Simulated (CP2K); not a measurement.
**PM6 run of C3H5FN (SMILES C/N=[C]/CF)**

Aim: the energy change on altering one bond length of C3H5FN at PM6, from 2 runs. 

Program for the calculation: CP2K 2026.2.

3 further runs of the same task are left out: 1 that didn't finish, 2 set aside as unsound or not needed.

## 1. Starting point

C3H5FN has 10 atoms, charge 0, and is taken as a doublet. SMILES: `C/N=[C]/CF`. Geometry: relaxed at GFN2-xTB. This is one conformer, not always the lowest.

Bond lengths: C1–N2 1.426 Å, N2–C3 1.234 Å, C3–C4 1.469 Å, C4–F5 1.379 Å, C1–H6 1.092 Å, C1–H7 1.091 Å, C1–H8 1.092 Å, C4–H9 1.099 Å, C4–H10 1.098 Å. Some angles: C1–N2–C3 129.7°, N2–C3–C4 127.3°, C3–C4–F5 111.0°, N2–C1–H6 111.4°, N2–C1–H7 107.3°, N2–C1–H8 111.3°, C3–C4–H9 111.7°, C3–C4–H10 111.4°, F5–C4–H9 106.1°, F5–C4–H10 106.1°.

## 2. Energy and forces at PM6

molecule.xyz

```xyz
10

C      0.766300    -0.664360     1.624890
N      0.259650    -0.499890     0.302040
C     -0.235390     0.495420    -0.233870
C     -0.741570     0.607690    -1.608400
F     -1.249900     1.867000    -1.847240
H      1.590530     0.023910     1.824390
H      1.130310    -1.689040     1.707490
H     -0.014760    -0.503150     2.371260
H     -1.565130    -0.094790    -1.796350
H      0.059960     0.457200    -2.344210
```

molecule.inp

```
&GLOBAL
  PROJECT_NAME molecule
  RUN_TYPE ENERGY_FORCE
  PRINT_LEVEL MEDIUM
&END GLOBAL
&FORCE_EVAL
  METHOD QUICKSTEP
  &DFT
    MULTIPLICITY 2
    UKS T
    # Quickstep
    &QS
      METHOD PM6
      EPS_DEFAULT 1.0E-10
      &SE
        &COULOMB
          CUTOFF [angstrom] 50
          RC_RANGE [angstrom] 0
        &END COULOMB
        &EXCHANGE
          CUTOFF [angstrom] 50
          RC_RANGE [angstrom] 0
        &END EXCHANGE
      &END SE
    &END QS
    # isolated system
    &POISSON
      PERIODIC NONE
      POISSON_SOLVER ANALYTIC
    &END POISSON
    # self-consistent field
    &SCF
      SCF_GUESS ATOMIC
      EPS_SCF 1.0E-07
      MAX_SCF 30
      &OT
        MINIMIZER DIIS
        PRECONDITIONER FULL_SINGLE_INVERSE
      &END OT
      &OUTER_SCF
        EPS_SCF 1.0E-07
        MAX_SCF 5
      &END OUTER_SCF
    &END SCF
    # extra output
    &PRINT
      &MOMENTS
        PERIODIC F
        REFERENCE COM
        MAX_MOMENT 1
      &END MOMENTS
      &MO_CUBES
        NLUMO 3
        NHOMO -1
        WRITE_CUBE F
      &END MO_CUBES
      &HIRSHFELD OFF
      &END HIRSHFELD
    &END PRINT
  &END DFT
  # atoms, cell and kinds
  &SUBSYS
    &CELL
      ABC 13.2 13.6 14.7
      PERIODIC NONE
    &END CELL
    &TOPOLOGY
      COORD_FILE_NAME molecule.xyz
      COORD_FILE_FORMAT XYZ
      &CENTER_COORDINATES
      &END CENTER_COORDINATES
    &END TOPOLOGY
  &END SUBSYS
  &PRINT
    &FORCES ON
    &END FORCES
  &END PRINT
&END FORCE_EVAL
```

On the command line:

```bash
OMP_NUM_THREADS=1 cp2k.psmp -i molecule.inp -o molecule.out
```

Standard output:

```text
CP2K| version string:                                       CP2K version 2026.2
[...]
 GLOBAL| Method name                                                        CP2K
[...]
 GLOBAL| Run type                                                   ENERGY_FORCE
[...]
                             - Atoms:                                         10
[...]
                             - Spherical basis functions:                     25
[...]
 Number of electrons:                                                         15
[...]
     1 OT DIIS     0.80E-01    0.0     0.15437803       -34.1025035243 -3.41E+01
[...]
     6 OT DIIS     0.80E-01    0.0     0.00000008       -39.8490619531 -1.32E-11
  *** SCF run converged in     6 steps ***
  Core-core repulsion energy [eV]:                           2062.44112693347734
  Core Hamiltonian energy [eV]:                             -1765.52967927217719
  Two-electron integral energy [eV]:                        -2762.51913757905913
  Electronic energy [eV]:                                   -3146.78924806170699
  Total energy [eV]:                                        -1084.34812112822942
  Atomic reference energy [eV]:                              1084.19610521437198
  Heat of formation [kcal/mol]:                                -3.50557053046324
[...]
 SE_DIPOLE| Moment [Debye]         -0.89818687       1.68448119      -0.95554483
 SE_DIPOLE| Derivative [a.u.]       0.00000000       0.00000000       0.00000000
 *** WARNING in qs_scf_post_se.F:140 :: Printing of MO cube files not ***
 *** implemented for Semi-Empirical method.                           ***
 ENERGY| Total FORCE_EVAL ( QS ) energy [hartree]            -39.849061953056648
 FORCES| Atomic forces [hartree/bohr]
 FORCES|   Atom     x               y               z               |f|
 FORCES|      1  4.92080652E-03 -1.72100865E-03  1.28659452E-02   1.38819578E-02
 FORCES|      2 -1.35887911E-02  2.16577277E-02 -1.99001543E-02   3.23995147E-02
 FORCES|      3  2.92675679E-03 -2.28499704E-02 -1.13403063E-02   2.56766353E-02
 FORCES|      4 -4.29417924E-03  1.64357541E-02  2.66441400E-03   1.71951473E-02
 FORCES|      5  2.29771224E-03 -2.71921890E-03  4.09733423E-03   5.42787074E-03
 FORCES|      6  7.03810080E-03  3.82928849E-03  4.89364340E-03   9.38861326E-03
 FORCES|      7  4.58007787E-03 -9.11715137E-03  4.58892080E-03   1.11873928E-02
 FORCES|      8 -3.79356523E-03  2.91226600E-04  8.59900022E-03   9.40312474E-03
 FORCES|      9 -5.32695350E-03 -4.65750826E-03 -1.29200280E-03   7.19291930E-03
 FORCES|     10  5.24003486E-03 -1.14913931E-03 -5.17679443E-03   7.45504440E-03
 FORCES| Sum    -6.10622664E-16  8.60422844E-16 -6.52256027E-16
 FORCES| Total atomic force                                       1.24041341E-15
[...]
```

Run time: 1.4 s. Hardware: 1 thread of Arm Neoverse V1, shared host.

## 3. The distorted shape

molecule.xyz

```xyz
10

C      0.716814    -0.564865     1.571319
N      0.210164    -0.400395     0.248469
C     -0.235390     0.495420    -0.233870
C     -0.741570     0.607690    -1.608400
F     -1.249900     1.867000    -1.847240
H      1.541044     0.123405     1.770819
H      1.080824    -1.589545     1.653919
H     -0.064246    -0.403655     2.317689
H     -1.565130    -0.094790    -1.796350
H      0.059960     0.457200    -2.344210
```

calc.inp

```
&GLOBAL
 PROJECT calc
 RUN_TYPE ENERGY_FORCE
 PRINT_LEVEL MEDIUM
&END

&FORCE_EVAL
 METHOD Quickstep
 &DFT
  MULTIPLICITY 2
  UKS T
  &QS
   METHOD PM6
   EPS_DEFAULT 1.0E-10
   &SE
    &COULOMB
     CUTOFF [angstrom] 50
     RC_RANGE [angstrom] 0
    &END
    &EXCHANGE
     CUTOFF [angstrom] 50
     RC_RANGE [angstrom] 0
    &END
   &END
  &END
  # cluster boundary conditions
  &POISSON
   PERIODIC NONE
   POISSON_SOLVER ANALYTIC
  &END
  &SCF
   SCF_GUESS ATOMIC
   EPS_SCF 1.0E-07
   MAX_SCF 30
   &OT
    MINIMIZER DIIS
    PRECONDITIONER FULL_SINGLE_INVERSE
   &END
   &OUTER_SCF
    EPS_SCF 1.0E-07
    MAX_SCF 5
   &END
  &END
  &PRINT
   &MOMENTS
    PERIODIC F
    REFERENCE COM
    MAX_MOMENT 1
   &END
   &MO_CUBES
    NLUMO 3
    NHOMO -1
    WRITE_CUBE F
   &END
   &HIRSHFELD OFF
   &END
  &END
 &END
 &SUBSYS
  # vacuum box
  &CELL
   ABC 13.1 13.5 14.7
   PERIODIC NONE
  &END
  &TOPOLOGY
   COORD_FILE_NAME molecule.xyz
   COORD_FILE_FORMAT XYZ
   &CENTER_COORDINATES
   &END
  &END
 &END
 # extra output
 &PRINT
  &FORCES ON
  &END
 &END
&END
```

On the command line:

```bash
OMP_NUM_THREADS=1 cp2k.psmp -i calc.inp > calc.out 2>&1
```

Standard output:

```text
CP2K| version string:                                       CP2K version 2026.2
[...]
 GLOBAL| Method name                                                        CP2K
[...]
 GLOBAL| Run type                                                   ENERGY_FORCE
[...]
                             - Atoms:                                         10
[...]
                             - Spherical basis functions:                     25
[...]
 Number of electrons:                                                         15
[...]
     1 OT DIIS     0.80E-01    0.0     0.15535198       -33.9905793642 -3.40E+01
[...]
     7 OT DIIS     0.80E-01    0.0     0.00000007       -39.8212230507 -7.47E-12
  *** SCF run converged in     7 steps ***
  Core-core repulsion energy [eV]:                           2098.47554804443553
  Core Hamiltonian energy [eV]:                             -1768.58832634607688
  Two-electron integral energy [eV]:                        -2826.95561553444168
  Electronic energy [eV]:                                   -3182.06613411329772
  Total energy [eV]:                                        -1083.59058606886219
  Atomic reference energy [eV]:                              1084.19610521437198
  Heat of formation [kcal/mol]:                                13.96360432449505
[...]
 SE_DIPOLE| Moment [Debye]         -1.08032281       2.11485159      -1.09482937
 SE_DIPOLE| Derivative [a.u.]       0.00000000       0.00000000       0.00000000
 *** WARNING in qs_scf_post_se.F:140 :: Printing of MO cube files not ***
 *** implemented for Semi-Empirical method.                           ***
 ENERGY| Total FORCE_EVAL ( QS ) energy [hartree]            -39.821223050654851
 FORCES| Atomic forces [hartree/bohr]
 FORCES|   Atom     x               y               z               |f|
 FORCES|      1  1.13288905E-02 -1.32510066E-02  2.10769910E-02   2.73527418E-02
 FORCES|      2  9.51707961E-02 -1.81431184E-01  1.11978604E-01   2.33482254E-01
 FORCES|      3 -1.06185631E-01  1.83169646E-01 -1.41630233E-01   2.54726580E-01
 FORCES|      4 -1.01541311E-02  2.36915035E-02 -7.86848578E-03   2.69500795E-02
 FORCES|      5  1.92864264E-03 -2.62260528E-03  3.12541187E-03   4.51286165E-03
 FORCES|      6  6.86632796E-03  3.77263212E-03  4.89717288E-03   9.23912956E-03
 FORCES|      7  5.14830322E-03 -9.05292865E-03  6.30619201E-03   1.21749169E-02
 FORCES|      8 -3.63365181E-03  3.32187729E-04  8.50961561E-03   9.25890555E-03
 FORCES|      9 -5.47243583E-03 -4.03649388E-03 -1.27031140E-03   6.91769672E-03
 FORCES|     10  5.00288947E-03 -5.71751398E-04 -5.12495709E-03   7.18477473E-03
 FORCES| Sum    -5.96744876E-16 -6.48786580E-16  1.47104551E-15
 FORCES| Total atomic force                                       1.71493538E-15
[...]
```

Wall time 1.4 s (1 thread of Arm Neoverse V1, shared host).

## 4. Summary of results

Level: PM6.

```
                                                         quantity          value
                                        first shape: total energy   -39.84906 Eh
                                       first shape: dipole moment         2.13 D
           first shape: heat of formation at this unrelaxed shape  -3.5 kcal/mol
                            first shape: largest force on an atom     1.666 eV/Å
                                    distorted shape: total energy   -39.82122 Eh
                                   distorted shape: dipole moment         2.62 D
       distorted shape: heat of formation at this unrelaxed shape  14.0 kcal/mol
                        distorted shape: largest force on an atom    13.099 eV/Å
energy change with the N2–C3 bond shortened from 1.234 to 1.111 Å       0.758 eV
```

**Reading.** With the N2–C3 bond shortened from 1.234 to 1.111 Å the energy rises by 0.76 eV (17.5 kcal/mol). The first shape isn't relaxed at this level, so the change isn't measured from a minimum. The largest force (first shape) is 1.67 eV/Å: the shape isn't a stationary point for this species at this level.
